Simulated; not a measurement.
## Nudged elastic band run: BH$_{4}$O$_{2}$

input.yaml

```yaml
crystal:
  periodic: [false, false, false]
  atoms:
    - { symbol: B, position_ang: [0.1468, -0.304891, -0.312851] }
    - { symbol: H, position_ang: [0.04979, -0.070168, 0.860439] }
    - { symbol: O, position_ang: [1.374105, -0.353208, -0.859858] }
    - { symbol: H, position_ang: [1.366681, -0.542379, -1.786904] }
    - { symbol: O, position_ang: [-0.939078, -0.520332, -1.09182] }
    - { symbol: H, position_ang: [-1.76576, -0.471351, -0.641035] }
    - { symbol: H, position_ang: [-0.442438, 0.46373, 4.905627] }
magnetization:
  spin_polarized: true
  initial_magnetization: 1
basis:
  gaussian: { orbitals: def2-SVP }
hamiltonian:
  xc: hf
neb:
  order_check: false
  images: 7
  f_tol: 0.05
  max_iterations: 60
  final_atoms:
    - { symbol: B, position_ang: [-0.10319599, -0.49279674, -1.19148114] }
    - { symbol: H, position_ang: [0.37423411, 0.14110036, 2.41695789] }
    - { symbol: O, position_ang: [0.86119305, -0.28156005, -0.2855019] }
    - { symbol: H, position_ang: [1.73991446, -0.31453417, -0.62638904] }
    - { symbol: O, position_ang: [-1.39491089, -0.47416592, -0.84245345] }
    - { symbol: H, position_ang: [-1.99745938, -0.63379693, -1.55012279] }
    - { symbol: H, position_ang: [0.31032465, 0.25715444, 3.15258842] }
  initial_path:
    images:
      - { positions_ang: [[0.1468, -0.304891, -0.312851], [0.04979, -0.070168, 0.860439], [1.374105, -0.353208, -0.859858], [1.366681, -0.542379, -1.786904], [-0.939078, -0.520332, -1.09182], [-1.76576, -0.471351, -0.641035], [-0.442438, 0.46373, 4.905627]] }
      - { positions_ang: [[0.11070932, -0.22887997, -0.23486783], [0.03379451, -0.05103803, 1.00507116], [1.33847704, -0.26677519, -0.81782987], [1.40768207, -0.6470089, -1.54978721], [-1.00691743, -0.39056545, -0.99885989], [-1.75549747, -0.56491673, -0.60907151], [-0.33814804, 0.35058526, 4.27894316]] }
      - { positions_ang: [[0.07461865, -0.15286894, -0.15688467], [0.01779902, -0.03190806, 1.14970332], [1.30284908, -0.18034237, -0.77580174], [1.44868314, -0.75163879, -1.31267043], [-1.07475687, -0.26079891, -0.90589978], [-1.74523494, -0.65848246, -0.57710803], [-0.23385807, 0.23744053, 3.65225932]] }
      - { positions_ang: [[0.03852797, -0.07685791, -0.0789015], [0.00180352, -0.01277809, 1.29433548], [1.26722111, -0.09390956, -0.73377361], [1.48968421, -0.85626869, -1.07555364], [-1.1425963, -0.13103236, -0.81293967], [-1.73497241, -0.75204819, -0.54514454], [-0.12956811, 0.12429579, 3.02557548]] }
      - { positions_ang: [[0.0024373, -0.00084688, -0.00091834], [-0.01419197, 0.00635188, 1.43896765], [1.23159315, -0.00747675, -0.69174548], [1.53068528, -0.96089858, -0.83843685], [-1.21043574, -0.00126581, -0.71997956], [-1.72470987, -0.84561392, -0.51318106], [-0.02527815, 0.01115106, 2.39889163]] }
      - { positions_ang: [[-0.02397103, -0.12383435, -0.29855904], [0.08291455, 0.040039, 1.68346521], [1.13899313, -0.07599757, -0.59018458], [1.58299257, -0.79930748, -0.7854249], [-1.25655453, -0.11949084, -0.75059803], [-1.79289725, -0.79265967, -0.77241649], [0.05862255, 0.0726519, 2.58731583]] }
      - { positions_ang: [[-0.05037935, -0.24682181, -0.59619974], [0.18002107, 0.07372612, 1.92796277], [1.0463931, -0.1445184, -0.48862369], [1.63529987, -0.63771637, -0.73241294], [-1.30267332, -0.23771587, -0.7812165], [-1.86108463, -0.73970542, -1.03165192], [0.14252325, 0.13415275, 2.77574003]] }
      - { positions_ang: [[-0.07678767, -0.36980928, -0.89384044], [0.27712759, 0.10741324, 2.17246033], [0.95379307, -0.21303922, -0.38706279], [1.68760716, -0.47612527, -0.67940099], [-1.3487921, -0.35594089, -0.81183498], [-1.929272, -0.68675117, -1.29088736], [0.22642395, 0.19565359, 2.96416422]] }
      - { positions_ang: [[-0.10319599, -0.49279674, -1.19148114], [0.37423411, 0.14110036, 2.41695789], [0.86119305, -0.28156005, -0.2855019], [1.73991446, -0.31453417, -0.62638904], [-1.39491089, -0.47416592, -0.84245345], [-1.99745938, -0.63379693, -1.55012279], [0.31032465, 0.25715444, 3.15258842]] }
```

Run as:

```bash
$ dft run input.yaml --threads 1 --pin off --max-ram 2048MiB --backend cpu --events-out ev --progress --plain --runs-dir out
```

Output, in part (warnings, iteration lines):

```
NEB end point (image 0): max|allowed force component| = 6.685e-3 eV/Å (the criterion of neb.relax_end_points is 1.000e-2)
NEB end point (image 8): max|allowed force component| = 5.305e-3 eV/Å (the criterion of neb.relax_end_points is 1.000e-2)
NEB iter   1: max|band force component| = 1.730e1 eV/Å  barrier→ = 7.0957 eV  barrier← = 6.7026 eV  Δτ_max = 0.2000 Å  (487 SCF iters)
NEB iter   2: max|band force component| = 7.919e0 eV/Å  barrier→ = 3.1268 eV  barrier← = 2.7338 eV  Δτ_max = 0.1967 Å  (321 SCF iters)
NEB iter   3: max|band force component| = 5.158e0 eV/Å  barrier→ = 2.0252 eV  barrier← = 1.6321 eV  Δτ_max = 0.2000 Å  (296 SCF iters)
NEB iter   4: max|band force component| = 2.215e0 eV/Å  barrier→ = 1.8288 eV  barrier← = 1.4357 eV  Δτ_max = 0.1961 Å  (280 SCF iters)
NEB iter   5: max|band force component| = 2.437e0 eV/Å  barrier→ = 1.6236 eV  barrier← = 1.2305 eV  Δτ_max = 0.1001 Å  (294 SCF iters)
NEB iter   6: max|band force component| = 1.471e0 eV/Å  barrier→ = 1.2890 eV  barrier← = 0.8960 eV  Δτ_max = 0.1048 Å  (276 SCF iters)
NEB iter   7: max|band force component| = 2.916e0 eV/Å  barrier→ = 1.1083 eV  barrier← = 0.7152 eV  Δτ_max = 0.0503 Å  (284 SCF iters)
NEB iter   8: max|band force component| = 1.240e0 eV/Å  barrier→ = 0.9967 eV  barrier← = 0.6037 eV  Δτ_max = 0.0999 Å  (284 SCF iters)
NEB iter   9: max|band force component| = 9.159e-1 eV/Å  barrier→ = 0.7810 eV  barrier← = 0.3879 eV  Δτ_max = 0.1014 Å  (277 SCF iters)
NEB iter  10: max|band force component| = 5.301e-1 eV/Å  barrier→ = 0.6783 eV  barrier← = 0.2852 eV  Δτ_max = 0.1008 Å  (280 SCF iters)
NEB iter  11: max|band force component| = 8.332e-1 eV/Å  barrier→ = 0.5724 eV  barrier← = 0.1793 eV  Δτ_max = 0.0504 Å  (279 SCF iters)
NEB iter  12: max|band force component| = 5.527e-1 eV/Å  barrier→ = 0.5580 eV  barrier← = 0.1650 eV  Δτ_max = 0.0506 Å  (279 SCF iters)
NEB iter  13: max|band force component| = 5.525e-1 eV/Å  barrier→ = 0.5440 eV  barrier← = 0.1509 eV  Δτ_max = 0.0501 Å  (280 SCF iters)
NEB iter  14: max|band force component| = 5.880e-1 eV/Å  barrier→ = 0.5726 eV  barrier← = 0.1795 eV  Δτ_max = 0.0500 Å  (280 SCF iters)
NEB iter  15: max|band force component| = 5.764e-1 eV/Å  barrier→ = 0.6297 eV  barrier← = 0.2366 eV  Δτ_max = 0.0998 Å  (279 SCF iters)
NEB iter  16: max|band force component| = 8.396e-1 eV/Å  barrier→ = 0.9879 eV  barrier← = 0.5948 eV  Δτ_max = 0.1001 Å  (272 SCF iters)
NEB iter  17: max|band force component| = 1.967e0 eV/Å  barrier→ = 1.2734 eV  barrier← = 0.8803 eV  Δτ_max = 0.0503 Å  (280 SCF iters)
NEB iter  18: max|band force component| = 9.329e-1 eV/Å  barrier→ = 1.4677 eV  barrier← = 1.0747 eV  Δτ_max = 0.1001 Å  (288 SCF iters)
NEB iter  19: max|band force component| = 8.347e-1 eV/Å  barrier→ = 1.9932 eV  barrier← = 1.6001 eV  Δτ_max = 0.0501 Å  (284 SCF iters)
NEB iter  20: max|band force component| = 1.076e0 eV/Å  barrier→ = 2.2279 eV  barrier← = 1.8349 eV  Δτ_max = 0.0496 Å  (276 SCF iters)
NEB iter  21: max|band force component| = 1.062e0 eV/Å  barrier→ = 2.2931 eV  barrier← = 1.9000 eV  Δτ_max = 0.1008 Å  (288 SCF iters)
NEB iter  22: max|band force component| = 1.201e0 eV/Å  barrier→ = 2.3373 eV  barrier← = 1.9443 eV  Δτ_max = 0.2000 Å  (288 SCF iters)
NEB iter  23: max|band force component| = 2.261e0 eV/Å  barrier→ = 2.0976 eV  barrier← = 1.7045 eV  Δτ_max = 0.1008 Å  (293 SCF iters)
NEB iter  24: max|band force component| = 3.349e0 eV/Å  barrier→ = 1.5703 eV  barrier← = 1.1772 eV  Δτ_max = 0.2000 Å  (287 SCF iters)
NEB iter  25: max|band force component| = 3.143e0 eV/Å  barrier→ = 1.1975 eV  barrier← = 0.8044 eV  Δτ_max = 0.0995 Å  (306 SCF iters)
NEB iter  26: max|band force component| = 1.635e0 eV/Å  barrier→ = 1.1099 eV  barrier← = 0.7168 eV  Δτ_max = 0.1008 Å  (291 SCF iters)
NEB iter  27: max|band force component| = 1.473e0 eV/Å  barrier→ = 1.0297 eV  barrier← = 0.6367 eV  Δτ_max = 0.1041 Å  (286 SCF iters)
NEB iter  28: max|band force component| = 5.787e-1 eV/Å  barrier→ = 0.9301 eV  barrier← = 0.5370 eV  Δτ_max = 0.2000 Å  (291 SCF iters)
NEB iter  29: max|band force component| = 8.360e-1 eV/Å  barrier→ = 0.7947 eV  barrier← = 0.4016 eV  Δτ_max = 0.1001 Å  (297 SCF iters)
NEB iter  30: max|band force component| = 1.077e0 eV/Å  barrier→ = 0.7434 eV  barrier← = 0.3504 eV  Δτ_max = 0.0499 Å  (286 SCF iters)
NEB iter  31: max|band force component| = 6.363e-1 eV/Å  barrier→ = 0.7042 eV  barrier← = 0.3111 eV  Δτ_max = 0.1015 Å  (286 SCF iters)
NEB iter  32: max|band force component| = 6.222e-1 eV/Å  barrier→ = 0.8417 eV  barrier← = 0.4486 eV  Δτ_max = 0.0503 Å  (282 SCF iters)
NEB iter  33: max|band force component| = 1.523e0 eV/Å  barrier→ = 0.8475 eV  barrier← = 0.4544 eV  CI = image 2  Δτ_max = 0.0502 Å  (291 SCF iters)
NEB iter  34: max|band force component| = 1.435e0 eV/Å  barrier→ = 0.8098 eV  barrier← = 0.4167 eV  CI = image 2  Δτ_max = 0.1019 Å  (290 SCF iters)
NEB iter  35: max|band force component| = 1.040e0 eV/Å  barrier→ = 0.7157 eV  barrier← = 0.3226 eV  CI = image 2  Δτ_max = 0.2000 Å  (288 SCF iters)
NEB iter  36: max|band force component| = 8.861e-1 eV/Å  barrier→ = 0.6849 eV  barrier← = 0.2918 eV  CI = image 5  Δτ_max = 0.1980 Å  (299 SCF iters)
NEB iter  37: max|band force component| = 8.632e-1 eV/Å  barrier→ = 0.6368 eV  barrier← = 0.2437 eV  CI = image 5  Δτ_max = 0.2000 Å  (284 SCF iters)
NEB iter  38: max|band force component| = 1.166e0 eV/Å  barrier→ = 0.6256 eV  barrier← = 0.2325 eV  CI = image 5  Δτ_max = 0.1008 Å  (291 SCF iters)
NEB iter  39: max|band force component| = 1.323e0 eV/Å  barrier→ = 0.6702 eV  barrier← = 0.2771 eV  CI = image 5  Δτ_max = 0.0505 Å  (273 SCF iters)
NEB iter  40: max|band force component| = 4.877e-1 eV/Å  barrier→ = 0.6756 eV  barrier← = 0.2825 eV  CI = image 5  Δτ_max = 0.1009 Å  (276 SCF iters)
NEB iter  41: max|band force component| = 4.583e-1 eV/Å  barrier→ = 0.6848 eV  barrier← = 0.2917 eV  CI = image 5  Δτ_max = 0.1025 Å  (271 SCF iters)
NEB iter  42: max|band force component| = 4.926e-1 eV/Å  barrier→ = 0.6825 eV  barrier← = 0.2894 eV  CI = image 5  Δτ_max = 0.0996 Å  (290 SCF iters)
NEB iter  43: max|band force component| = 5.151e-1 eV/Å  barrier→ = 0.6798 eV  barrier← = 0.2867 eV  CI = image 5  Δτ_max = 0.2000 Å  (288 SCF iters)
NEB iter  44: max|band force component| = 6.925e-1 eV/Å  barrier→ = 0.6828 eV  barrier← = 0.2898 eV  CI = image 5  Δτ_max = 0.1019 Å  (300 SCF iters)
NEB iter  45: max|band force component| = 8.483e-1 eV/Å  barrier→ = 0.6796 eV  barrier← = 0.2865 eV  CI = image 5  Δτ_max = 0.0511 Å  (282 SCF iters)
NEB iter  46: max|band force component| = 5.018e-1 eV/Å  barrier→ = 0.6783 eV  barrier← = 0.2852 eV  CI = image 5  Δτ_max = 0.1033 Å  (276 SCF iters)
NEB iter  47: max|band force component| = 6.142e-1 eV/Å  barrier→ = 0.7196 eV  barrier← = 0.3265 eV  CI = image 5  Δτ_max = 0.1024 Å  (282 SCF iters)
NEB iter  48: max|band force component| = 6.507e-1 eV/Å  barrier→ = 0.7341 eV  barrier← = 0.3410 eV  CI = image 5  Δτ_max = 0.2000 Å  (284 SCF iters)
NEB iter  49: max|band force component| = 5.889e-1 eV/Å  barrier→ = 0.7202 eV  barrier← = 0.3271 eV  CI = image 5  Δτ_max = 0.1989 Å  (296 SCF iters)
NEB iter  50: max|band force component| = 9.441e0 eV/Å  barrier→ = 2.6519 eV  barrier← = 2.2588 eV  CI = image 7  Δτ_max = 0.1023 Å  (291 SCF iters)
NEB iter  51: max|band force component| = 5.141e0 eV/Å  barrier→ = 1.5160 eV  barrier← = 1.1230 eV  CI = image 7  Δτ_max = 0.1978 Å  (285 SCF iters)
NEB iter  52: max|band force component| = 3.902e0 eV/Å  barrier→ = 0.9119 eV  barrier← = 0.5188 eV  CI = image 7  Δτ_max = 0.1909 Å  (295 SCF iters)
NEB iter  53: max|band force component| = 2.374e0 eV/Å  barrier→ = 0.6367 eV  barrier← = 0.2437 eV  CI = image 7  Δτ_max = 0.1907 Å  (292 SCF iters)
NEB iter  54: max|band force component| = 1.654e0 eV/Å  barrier→ = 0.5177 eV  barrier← = 0.1246 eV  CI = image 7  Δτ_max = 0.2000 Å  (288 SCF iters)
NEB iter  55: max|band force component| = 9.897e-1 eV/Å  barrier→ = 0.4614 eV  barrier← = 0.0683 eV  CI = image 7  Δτ_max = 0.2000 Å  (289 SCF iters)
NEB iter  56: max|band force component| = 8.908e-1 eV/Å  barrier→ = 0.4930 eV  barrier← = 0.0999 eV  CI = image 3  Δτ_max = 0.2000 Å  (293 SCF iters)
NEB iter  57: max|band force component| = 1.426e1 eV/Å  barrier→ = 2.6707 eV  barrier← = 2.2777 eV  CI = image 7  Δτ_max = 0.0998 Å  (291 SCF iters)
NEB iter  58: max|band force component| = 7.954e0 eV/Å  barrier→ = 1.8565 eV  barrier← = 1.4634 eV  CI = image 7  Δτ_max = 0.2000 Å  (277 SCF iters)
NEB iter  59: max|band force component| = 6.707e0 eV/Å  barrier→ = 1.3287 eV  barrier← = 0.9356 eV  CI = image 7  Δτ_max = 0.1995 Å  (291 SCF iters)
NEB iter  60: max|band force component| = 4.219e0 eV/Å  barrier→ = 1.0610 eV  barrier← = 0.6679 eV  CI = image 7  Δτ_max = 0.1986 Å  (291 SCF iters)
Error: NEB band did not converge after 60 iterations: max|band force component| = 4.22e0 eV/Å (threshold 5.0e-2); raise `neb.max_iterations` in a new run, which can start from the last band evaluated (`neb.initial_path`, with `crystal.atoms` and `neb.final_atoms` set to its first and last images), …
```

The run ended unconverged. The band didn't meet its force threshold, so its energies are provisional: the largest band force was still 4.22 eV/Å, and over the last iterations the top moved between 1.06 and 1.86 eV. Neighbouring images lie up to 2.1 Å apart, so the band is torn or far too coarse.

Final band (atoms are numbered from 1 in the order of the input):

| image | path coordinate (Å) | energy (kJ/mol) | B1–H2 (Å) | H2–H7 (Å) |
| --- | --- | --- | --- | --- |
| 0 | 0.00 | 0.0 | 1.20 | 4.11 |
| 1 | 2.09 | 0.1 | 1.20 | 3.59 |
| 2 | 4.18 | 13.9 | 1.22 | 2.60 |
| 3 | 6.27 | 53.8 | 3.19 | 0.77 |
| 4 | 8.19 | 39.1 | 3.40 | 0.75 |
| 5 | 10.12 | 39.3 | 3.66 | 0.74 |
| 6 | 12.05 | 38.4 | 3.40 | 0.75 |
| 7 | 13.99 | 102.4 | 3.78 | 0.67 |
| 8 | 15.88 | 37.9 | 3.69 | 0.75 |

Time of the run: 4.4 min on 1 thread of Arm Neoverse V1 (shared host), peak memory 0.13 GiB.
